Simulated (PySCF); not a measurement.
These 2 structures share the formula C3H8N (doublet state). Level of theory: PySCF 2.14.0, PBE0-D3(BJ)/def2-SVP geometry optimisation, gas phase. One conformer each; no zero-point energy, no entropy. No frequencies were run at this level. Point groups hold within 0.08 Å. The open-shell SCF solutions weren't tested for stability.

Question: Order them by energy at this level, lowest first, and give relative energies in kJ/mol.
A. `[CH3:1][CH2:2][CH:3][NH2:4]` (doublet state) with C1–C2–C3–N4 69°, C2–C3–N4–H 46° and 175°
B. `[CH2:1][CH2:2][CH2:3][NH2:4]` (doublet state) with H–C1–C2–C3 -28° and 162°, C1–C2–C3–N4 58°, C2–C3–N4–H -174° and 68°

Answer: A (0.0), B (47.8).

Both arise from one parent by loss of a hydrogen atom (CC[CH]N: H removed from sp3 C; [CH2]CCN: H removed from sp3 C), so the differences are those of the electronic X–H dissociation energies at this level.

```
  SMILES      E (Eh)  E rel (kJ/mol)  dipole (D)  point group      A, B, C (MHz)   ⟨S²⟩
 CC[CH]N  -173.50242             0.0        1.14           C1  16291, 4750, 4253  0.754
[CH2]CCN  -173.48421            47.8        1.59           C1  14775, 5286, 4417  0.755
```

Q: How do the relative energies change in single points at B3LYP/IGLO-III on C N, pcH-1 on H (no added dispersion term) on the same geometries?

A: 
```
  SMILES  PBE0-D3(BJ)/def2-SVP (kJ/mol)  B3LYP/IGLO-III on C N, pcH-1 on H (kJ/mol)  shift
 CC[CH]N                            0.0                                         0.0    0.0
[CH2]CCN                           47.8                                        46.6   -1.2
```

Each column counts from its own lowest isomer. The order is unchanged; the largest shift is 1.2 kJ/mol.

Time and hardware: 4 timed runs behind this (inputs of 12 atoms) took 14 to 48 s of wall time each, on one thread (processor not recorded).
